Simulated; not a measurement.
System: 1T (CdI2-type) ZrTe2. Method: PBEsol-D3(BJ) (PAW).

Numerical settings: plane-wave cutoff 520 eV, 18×18×8 k mesh (along the axes of the cell as run), Fermi–Dirac smearing 0.05 eV, scalar-relativistic PAW data made under PBE.

Computed at the level's own relaxed cell.

Task: Give the computed volume per atom, bulk modulus B0, lattice constant a and lattice parameter c.

Result: 
volume per atom: 26.36 Å³/atom
bulk modulus B0: 46.4 GPa
lattice constant a: 3.777 Å
lattice parameter c: 6.402 Å

The run finds no gap.

Note: the relaxation could not lower the start's symmetry, so the cell can be a saddle point above a distorted one; the bulk modulus comes from volumes at which shape and atoms were relaxed.

Spin–orbit coupling is not included; it can open a gap where bands touch, and shift volumes and moduli.

Computed values are for the static lattice.

The program is a first-principles code.
